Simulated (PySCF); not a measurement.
**Structure from 2D NMR**

Compound of formula C$_{3}$H$_{3}$F$_{3}$. Correlations simulated from computed shifts and couplings:

HSQC (one-bond C–H):
| δH | δC | 1J(C,H) (Hz) |
| --- | --- | --- |
| 6.95 | 119.4 | 190 |
| 6.87 | 164.8 | 210 |
| 5.20 | 116.4 | 175 |

COSY cross peaks (|J| ≥ 2 Hz):
| δH | δH | abs. J (Hz) | bonds |
| --- | --- | --- | --- |
| 6.95 | 5.20 | 9.3 | 3 |
| 6.87 | 5.20 | 6.1 | 3 |

HMBC (two and three bonds, |J| ≥ 2.5 Hz):
| δH | δC [abs. J in Hz] |
| --- | --- |
| 6.95 | 116.4 [6.9] |
| 6.87 | 119.4 [8.9], 116.4 [13.5] |
| 5.20 | 164.8 [10.1], 119.4 [4.0] |

PySCF 2.14 calculation with GIAO PBE/pcSseg-2 shieldings, geometry from PBE0-D3(BJ)/def2-SVP and J couplings at B3LYP/pcJ-1; in vacuum, averaged over atoms made equivalent by symmetry, fast rotation or ring inversion, one computed conformer, non-relativistic Hamiltonian.

References, each an isolated molecule treated in the same way: 1H (σ = 31.18 ppm) and 13C (σ = 179.39 ppm) against TMS.

Exchangeable hydrogens are left out of these lists, and C,H couplings along chains are those of one rotamer, so weak HMBC peaks may be missing or extra.

Problem. Which molecule is this?

Solution. SMILES F/C=C\C(F)F.

Structure with atom numbers: `[F:1]/[CH:2]=[CH:3]\[CH:4]([F:5])[F:6]` (H(Xn): hydrogen on atom n).

- δC 164.8 is C2, an alkene CH (δH 6.87).
- δC 119.4 is C4, an allylic sp3 CH bonded to 2 F (δH 6.95).
- δC 116.4 is C3, an alkene CH (δH 5.20).
- COSY links 6.95–5.20, 6.87–5.20.

The shifts were computed for this structure.

Common functionals overestimate the size of one-bond C–F couplings by tens of Hz; these are unscaled. Unscaled 3J(H,H) at this level run about 10 % above measured values. Shifts are as computed, not scaled to solution data. Of 1211 compounds with measured shifts, 218 miss one by over three times the rms of a fit or turn the order of signals round; such compounds aren't used in these exercises. Couplings across =CH–CH2 type bonds come from one rotamer and its mirror image, and can be 1–2 Hz further off. Vicinal couplings across rotatable single bonds and in flexible rings belong to the one computed conformer; a conformer average would change them.

Wall time of the runs with 9 atoms in the input: B3LYP/pcJ-1 indirect spin-spin coupling, 53 s; PBE/pcSseg-2 NMR shielding, 55 s. They ran on one thread of Arm Neoverse N1. This isn't a like-for-like benchmark. The hosts were shared with other jobs, which can slow a run.
